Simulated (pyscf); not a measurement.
**Atom transfer: `[F][W]([F])(=[S])=[S]` + `[H]` [doublet] → `[F][W](=[S])=[S]` [doublet] + `[FH]`**

Gas phase, doublet surface, charge 0. Bonds broken: W2–F4. Bonds formed: F4–H6. PySCF, gas phase, ωB97X-D3(BJ)/def2-SVP geometries.

Transition state (Å):

```xyz
6

S      0.5977    -0.3057     1.6910
W     -1.0409    -0.3304     0.3742
S     -1.2991    -2.2866    -0.3516
F     -0.8776     0.9977    -1.0669
F     -2.5928     0.3908     1.1164
H     -1.5837     2.0451    -1.4331
```

One imaginary mode, 2324i cm⁻¹; descent along it reached the two sides named, in the forms told below.

| bond | change | reactant side (Å) | saddle | product side |
|---|---|---|---|---|
| W2–F4 | breaks | 1.853 | 1.967 | 2.273 |
| F4–H6 | forms | 3.4 | 1.315 | 0.960 |

Electronic energies relative to the separated reactants (kcal/mol):

| level | barrier | reaction energy | reverse barrier |
|---|---|---|---|
| ωB97X-D3(BJ)/def2-TZVP | 25.9 | -2.7 | 28.6 |
| PBE/def2-TZVP | 15.2 | +1.8 | 13.4 |
| r²SCAN/def2-TZVP | 16.2 | +0.5 | 15.7 |
| B3LYP-D3(BJ)/def2-TZVP | 16.3 | -4.1 | 20.4 |
| PBE0-D3(BJ)/def2-TZVP | 19.3 | -3.7 | 23.1 |
| M06-2X/def2-TZVP | 22.2 | -11.8 | 34.0 |
| ωB97M-D3(BJ)/def2-TZVP | 23.1 | -7.4 | 30.5 |
| HF/def2-TZVP | 38.5 | -22.2 | 60.7 |

With ωB97M-D3(BJ)/def2-TZVP energies and thermal terms (ideal gas, 1 atm, RRHO with modes under 100 cm⁻¹ raised to 100, one conformer, R ln 2 for chiral ones without a mode under 150 cm⁻¹), in kcal/mol:

```
T (K)   ΔH‡   ΔG‡    ΔH     ΔG
-----  ----  ----  ----  -----
298    23.0  29.0  -3.4   -6.8
600    22.6  35.2  -4.2  -10.0
900    22.3  41.6  -5.3  -12.7
1200   22.0  48.1  -6.4  -15.0
```

On the product side the descent ends in an adduct with a F–W contact, 10.7 kcal/mol under the separated species and 39.2 kcal/mol under the saddle at ωB97X-D3(BJ)/def2-TZVP. What is counted as broken (F–W) persists as a longer contact in the product adduct; parting that adduct is a step of its own. One saddle was located; it need not be the lowest between these sides. The angle at the transferred F is 134°. Open-shell species with a d-block atom are single-reference here; other states, and whether the spin sits on metal or ligand, were not checked. Elements past Kr carry the def2 core potentials, without spin-orbit coupling.
